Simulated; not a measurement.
The input, for the program:

```yaml
crystal:
  periodic: [false, false, false]
  atoms:
    - {symbol: Ta, position_ang: [0.000000, -0.152029, 0.000000]}
    - {symbol: N, position_ang: [0.000000, 0.982005, -1.329130]}
    - {symbol: N, position_ang: [0.000000, 0.982005, 1.329130]}
basis:
  gaussian: {orbitals: def2-SVP}
total_charge: 1
magnetization: {spin_polarized: false, initial_magnetization: 2}
correlation: {method: ccsd_t, electrons: outside_noble_gas}
```

```sh
$ dft run in.yaml --threads 1 --pin off --events-out ev --progress --plain --max-ram 4096MiB --backend cpu
```

Output:

```
597 factors; integrals over basis functions are off by at most 8.4e-4 eV
mean field evaluation 1: about -4466.7354 eV, gradient 7.2e1 eV
mean field evaluation 2: about -4466.7459 eV, gradient 7.2e1 eV
mean field evaluation 4: about -4480.1743 eV, gradient 1.1e1 eV
mean field evaluation 8: about -4481.7073 eV, gradient 1.3e0 eV
mean field evaluation 16: about -4481.7555 eV, gradient 3.3e-5 eV
mean field evaluation 32: about -4481.5786 eV, gradient 2.5e0 eV
mean field evaluation 64: about -4481.3432 eV, gradient 2.1e-6 eV
mean field evaluation 96: about -4479.3329 eV, gradient 7.7e-1 eV
mean field evaluation 128: about -4481.6331 eV, gradient 1.3e0 eV
mean field evaluation 160: about -4474.0093 eV, gradient 5.5e0 eV
...
cycle   6  -12.43180291 eV  change   -1.2e-2 eV  update   2.0e-3
cycle   7  -12.43037324 eV  change    1.4e-3 eV  update   1.2e-3
cycle   8  -12.43025864 eV  change    1.1e-4 eV  update   7.9e-4
cycle   9  -12.42975850 eV  change    5.0e-4 eV  update   4.9e-4
cycle  10  -12.42905722 eV  change    7.0e-4 eV  update   3.2e-4
cycle  11  -12.42865391 eV  change    4.0e-4 eV  update   1.9e-4
cycle  12  -12.42867513 eV  change   -2.1e-5 eV  update   6.6e-5
cycle  13  -12.42848381 eV  change    1.9e-4 eV  update   3.4e-5
cycle  14  -12.42852461 eV  change   -4.1e-5 eV  update   1.5e-5
cycle  15  -12.42851752 eV  change    7.1e-6 eV  update   5.9e-6
perturbative correction -0.90136000 eV, -0.0331243691 hartree
Total energy: -4495.08533751 eV, -165.1913392751 hartree
```

Ran on 1 thread of AMD EPYC 7R13, shared host: 23 s wall, 0.24 GiB peak host memory.
